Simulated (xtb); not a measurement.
xtb input (GFN-FF):

```bash
xtb mol.xyz --gfnff --opt tight --chrg 0 --uhf 1
```
mol.xyz:
```
6

C     -0.97165697    -0.65156654    -0.00520927
C      0.00620844     0.49447777     0.00506174
H     -0.45337239    -1.61395950    -0.01586483
H     -1.61078508    -0.57064172     0.87489567
H     -1.61344761    -0.55262858    -0.88152790
O      1.18378704     0.45997030     0.00292278
```

End of the output:

```
         :::::::::::::::::::::::::::::::::::::::::::::::::::::
         ::                     SUMMARY                     ::
         :::::::::::::::::::::::::::::::::::::::::::::::::::::
         :: total energy              -0.820125539703 Eh    ::
         :: gradient norm              0.000124853890 Eh/a0 ::
         ::.................................................::
         :: bond energy               -0.813588979207 Eh    ::
         :: angle energy               0.000152525914 Eh    ::
         :: torsion energy             0.001156753348 Eh    ::
         :: repulsion energy           0.044299652627 Eh    ::
         :: electrostat energy        -0.050831930141 Eh    ::
         :: dispersion energy         -0.001380962338 Eh    ::
         :: HB energy                  0.000000000000 Eh    ::
         :: XB energy                  0.000000000000 Eh    ::
         :: bonded atm energy          0.000067400095 Eh    ::
         :: external energy            0.000000000000 Eh    ::
         :: add. restraining           0.000000000000 Eh    ::
         :: total charge               0.000000000000 e     ::
         :::::::::::::::::::::::::::::::::::::::::::::::::::::

           -------------------------------------------------
          |                Property Printout                |
           -------------------------------------------------

molecular dipole:
                 x           y           z       tot (Debye)
 q only:       -1.474      -0.998      -0.008       4.526
           -------------------------------------------------
          |                Geometry Summary                 |
           -------------------------------------------------

      molecular mass/u    :       43.0446990
   center of mass at/Å    :        0.1147140       0.0857033       0.0007050
  moments of inertia/u·Å² :        0.4104012E+01   0.5696558E+02   0.5788353E+02
rotational constants/cm⁻¹ :        0.4107598E+01   0.2959266E+00   0.2912337E+00

 * 4 selected distances

     #   Z          #   Z                                           value/Å
     1   6 C        2   6 C                                       1.4201899 (max)
     1   6 C        3   1 H                                       1.0943774
     1   6 C        4   1 H                                       1.0942296 (min)
     1   6 C        5   1 H                                       1.0942296

 * 2 distinct bonds (by element types)

   Z      Z             #   av. dist./Å        max./Å        min./Å
   1 H    6 C           3     1.0942788     1.0943774     1.0942296
   6 C    6 C           1     1.4201899     1.4201899     1.4201899

optimized geometry written to: xtbopt.xyz

           -------------------------------------------------
          | TOTAL ENERGY               -0.820125539703 Eh   |
          | GRADIENT NORM               0.000124853890 Eh/α |
           -------------------------------------------------
########################################################################
Note: The following floating-point exceptions are signalling: IEEE_UNDERFLOW_FLAG IEEE_DENORMAL
normal termination of xtb
[WARNING] Runtime exception occurred
-1- gfnff_setup: Could not read topology file.
########################################################################

------------------------------------------------------------------------
------------------------------------------------------------------------
 total:
 SCF:
 ANC optimizer:
```
